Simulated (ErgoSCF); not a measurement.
# OH (SMILES [OH]) at UPBE0/aug-cc-pVTZ

Aim: the vertical electron affinity of OH at UPBE0/aug-cc-pVTZ, from 2 runs. 

Program for the calculation: ErgoSCF 3.8.

12 further runs of the same task are left out: 1 that didn't finish, 11 set aside as unsound or not needed.

## Step 1: The system as given

OH: 2 atoms, total charge 0, spin state doublet. As SMILES, `[OH]`. Geometry: relaxed at PBE0-D4/def2-TZVP.

Bond lengths: O1–H2 0.973 Å.

## Step 2: A single-point energy at UPBE0/aug-cc-pVTZ

ergo.in

```
# HO
set_nthreads("env")
tmpdir = "."
scf.use_diagonalization = 1
XC.angint = 41
scf.convergence_threshold = 1e-06
scf.output_mulliken_pop = 1
spin_polarization = 1
XC.radint = 1e-11
basis = "aug-cc-pVTZ"
XC.sparse_mode = 0
scf.max_number_of_iterations = 120
molecule_inline Angstrom
O  0.415880 -0.133150 0.214550
H  -0.415880 0.133150 -0.214550
EOF
run "PBE0"
```

The basis set aug-cc-pVTZ is read from a file made from the Basis Set Exchange's data (not shown).

The run is started by

```console
$ ergo ergo.in
```

Output (excerpt; [...] marks lines left out):

```text
[...]
INDF Weighted mixed functional:
[...]
INSC Energy   1 =        -13.13558684455
[...]
INDE E_LUMO =         -0.15835536054
[...]
INSC Energy  11 =        -75.68563817512  ( diff     -0.000000000061647 )
[...]
RESC CONVERGED after  11 iterations.
RESC FINAL ENERGY:        -75.68563817512
RESC FINAL <S2> =          0.75293388282
[...]
INSC SCF: dipole_moment_x [atomic units] =      -0.55572571
INSC SCF: dipole_moment_y [atomic units] =       0.17792363
INSC SCF: dipole_moment_z [atomic units] =      -0.28669558
[...]
```

Run time: 35 s. Hardware: 1 thread of Arm Neoverse N1, shared host; peak memory 0.26 GiB.

## Step 3: The singlet anion, same level

job.ego

```
set_nthreads("env")
XC.angint = 41
XC.radint = 1e-11
scf.convergence_threshold = 1e-06
basis = "aug-cc-pVTZ"
spin_polarization = 0
tmpdir = "."
scf.output_mulliken_pop = 1
scf.max_number_of_iterations = 120
XC.sparse_mode = 0
scf.use_diagonalization = 1
charge = -1
molecule_inline
O      0.78589930    -0.25161703     0.40544074
H     -0.78589930     0.25161703    -0.40544074
EOF
run "PBE0"
```

The basis set aug-cc-pVTZ is read from a file made from the Basis Set Exchange's data (not shown).

The run is started by

```console
$ ergo < job.ego
```

Output (excerpt; [...] marks lines left out):

```text
[...]
INDF Weighted mixed functional:
[...]
INSC Energy   1 =        -12.89246948972
[...]
INDE E_LUMO =          0.14858878762
[...]
INSC Energy  11 =        -75.74438197955  ( diff     -0.000000000794088 )
[...]
RESC CONVERGED after  11 iterations.
RESC FINAL ENERGY:        -75.74438197955
[...]
INSC SCF: dipole_moment_x [atomic units] =      -1.07510266
INSC SCF: dipole_moment_y [atomic units] =       0.34420966
INSC SCF: dipole_moment_z [atomic units] =      -0.55463904
[...]
```

It took 23 s on 1 thread of Arm Neoverse N1, shared host; peak memory 0.26 GiB.

## Step 4: Summary of results

Level: UPBE0/aug-cc-pVTZ.

```
                                         quantity         value
                         doublet OH: total energy  -75.68564 Eh
                        doublet OH: dipole moment        1.65 D
                                 doublet OH: ⟨S²⟩         0.753
                      singlet anion: total energy  -75.74438 Eh
vertical electron affinity (to the singlet anion)      1.599 eV
```

At fixed nuclei the extra electron is bound by 1.60 eV (37 kcal/mol).
